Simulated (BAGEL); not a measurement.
# BH2Cl− (SMILES [BH2-]Cl): UHF/cc-pVTZ (density fitting with qzvpp-jkfit)

Aim: the vertical ionisation energy of BH2Cl− at UHF/cc-pVTZ (density fitting with qzvpp-jkfit), from 2 runs. 

Program for the calculation: BAGEL 1.2.2.

6 further runs of the same task are left out: 3 that didn't finish, 3 set aside as unsound or not needed.

## 1. The system as given

BH2Cl−: 4 atoms, total charge -1, spin state doublet. SMILES: `[BH2-]Cl`. The shape is that of a GFN2-xTB optimisation.

Bond lengths: B1–Cl2 1.923 Å, B1–H3 1.212 Å, B1–H4 1.212 Å. Angles: Cl2–B1–H3 107.8°, Cl2–B1–H4 107.8°, H3–B1–H4 115.8°.

## 2. The energy at UHF/cc-pVTZ (density fitting with qzvpp-jkfit)

job.json

```json
{ "bagel": [

{
  "title": "molecule",
  "basis": "cc-pvtz.json",
  "df_basis": "qzvpp-jkfit",
  "angstrom": true,
  "geometry": [
    { "atom": "B", "xyz": [   -0.072740,   -0.194320,   -0.337270 ] },
    { "atom": "Cl", "xyz": [    1.390160,    0.062360,    0.884750 ] },
    { "atom": "H", "xyz": [   -0.963970,   -0.752550,    0.264630 ] },
    { "atom": "H", "xyz": [   -0.353460,    0.884500,   -0.812110 ] }
  ]
},
{
  "title": "uhf",
  "charge": -1,
  "nopen": 1
},
{
  "title": "print",
  "file": "orbitals.molden",
  "orbitals": true
}

]}
```

The basis set cc-pVTZ is read from a file made from the Basis Set Exchange's data (not shown).

On the command line:

```bash
$ BAGEL_NUM_THREADS=1 BAGEL job.json > job.out
```

The program printed:

```text
* using 1 threads per process

  ===============================================================
  ===============================================================

  *** Geometry ***

  { "atom" : "B", "xyz" : [     -0.137459,     -0.367212,     -0.637348 ] },
  { "atom" : "Cl", "xyz" : [      2.627022,      0.117843,      1.671935 ] },
  { "atom" : "H", "xyz" : [     -1.821639,     -1.422113,      0.500078 ] },
  { "atom" : "H", "xyz" : [     -0.667943,      1.671463,     -1.534665 ] },

  Number of auxiliary basis functions:      239

  Since a DF basis is specified, we compute 2- and 3-index integrals:
    o Being stored without compression. Storage requirement is 0.016 GB

  Number of basis functions:       92
  Number of electrons      :       24

    * METHOD: MOLECULE                             0.07

  *** Open-shell HF ***

  === Nuclear Repulsion ===
    35.0185066225

      * DIIS with orbital gradients will be used.

  === UHF iteration (cc-pvtz.json) ===
      0       -485.31010756          0.02311124           0.04
      1       -485.36367459          0.00724969           0.04
      2       -485.37014036          0.00288767           0.04
      3       -485.37120088          0.00110756           0.04
      4       -485.37153926          0.00025047           0.04
      5       -485.37157498          0.00008211           0.04
      6       -485.37158161          0.00002804           0.04
      7       -485.37158326          0.00001241           0.04
      8       -485.37158400          0.00000410           0.04
      9       -485.37158409          0.00000141           0.04
     10       -485.37158410          0.00000064           0.04
     11       -485.37158410          0.00000025           0.04
     12       -485.37158410          0.00000008           0.04
     13       -485.37158410          0.00000003           0.04
     14       -485.37158410          0.00000001           0.04
     15       -485.37158410          0.00000000           0.04
    * SCF iteration converged.

    * S^2 (UHF) is 0.7563

    * Permanent dipole moment:
           (   -0.785189,    -0.238150,    -0.808346) a.u.

    * METHOD: UHF                                  0.71

    * METHOD: PRINT                                0.01

  ===============================================================
```

Run time: 0.95 s. Hardware: 1 thread of Arm Neoverse V2, shared host.

## 3. Singlet neutral BH2Cl, same level

calc.json

```json
{ "bagel": [

{
  "title": "molecule",
  "basis": "cc-pvtz.json",
  "df_basis": "qzvpp-jkfit",
  "angstrom": true,
  "geometry": [
    { "atom": "B", "xyz": [      -0.072740,      -0.194320,      -0.337270 ] },
    { "atom": "Cl", "xyz": [       1.390160,       0.062360,       0.884750 ] },
    { "atom": "H", "xyz": [      -0.963970,      -0.752550,       0.264630 ] },
    { "atom": "H", "xyz": [      -0.353460,       0.884500,      -0.812110 ] }
  ]
},

{ "title": "hf" },

{ "title": "print", "file": "orbitals.molden", "orbitals": true }

]}
```

The basis set cc-pVTZ is read from a file made from the Basis Set Exchange's data (not shown).

On the command line:

```bash
$ BAGEL_NUM_THREADS=1 BAGEL calc.json > calc.out
```

The program printed:

```text
* using 1 threads per process

  ===============================================================
  ===============================================================

  *** Geometry ***

  { "atom" : "B", "xyz" : [     -0.137459,     -0.367212,     -0.637348 ] },
  { "atom" : "Cl", "xyz" : [      2.627022,      0.117843,      1.671935 ] },
  { "atom" : "H", "xyz" : [     -1.821639,     -1.422113,      0.500078 ] },
  { "atom" : "H", "xyz" : [     -0.667943,      1.671463,     -1.534665 ] },

  Number of auxiliary basis functions:      239

  Since a DF basis is specified, we compute 2- and 3-index integrals:
    o Being stored without compression. Storage requirement is 0.016 GB

  Number of basis functions:       92
  Number of electrons      :       24

    * METHOD: MOLECULE                             0.07

  *** RHF ***

  === Nuclear Repulsion ===
    35.0185066225

      * DIIS with orbital gradients will be used.

  === RHF iteration (cc-pvtz.json) ===
      0       -485.30915660          0.00971384           0.02
      1       -485.34626229          0.00410820           0.02
      2       -485.35183099          0.00125509           0.02
      3       -485.35265484          0.00023382           0.02
      4       -485.35269192          0.00009383           0.02
      5       -485.35270019          0.00002951           0.02
      6       -485.35270112          0.00000959           0.02
      7       -485.35270122          0.00000197           0.02
      8       -485.35270122          0.00000074           0.02
      9       -485.35270122          0.00000025           0.02
     10       -485.35270122          0.00000009           0.02
     11       -485.35270122          0.00000004           0.02
     12       -485.35270122          0.00000001           0.02
     13       -485.35270122          0.00000001           0.02
    * SCF iteration converged.

    * Permanent dipole moment:
           (    0.491329,     0.250888,     0.661242) a.u.

    * METHOD: HF                                   0.33

    * METHOD: PRINT                                0.01

  ===============================================================
```

Run time: 0.58 s. Hardware: 1 thread of Arm Neoverse V2, shared host.

## 4. What came out

At UHF/cc-pVTZ (density fitting with qzvpp-jkfit):

| quantity | value |
| --- | --- |
| doublet BH2Cl−: total energy | -485.37158 Eh |
| doublet BH2Cl−: ⟨S²⟩ | 0.756 |
| singlet neutral BH2Cl: total energy | -485.35270 Eh |
| singlet neutral BH2Cl: dipole moment | 2.19 D |
| singlet neutral BH2Cl: HOMO energy | -11.77 eV |
| singlet neutral BH2Cl: LUMO energy | 0.48 eV |
| singlet neutral BH2Cl: HOMO–LUMO gap | 12.25 eV |
| vertical detachment energy (to the singlet neutral) | 0.514 eV |

What this shows: The vertical ionisation energy comes to 0.51 eV (11.8 kcal/mol). 
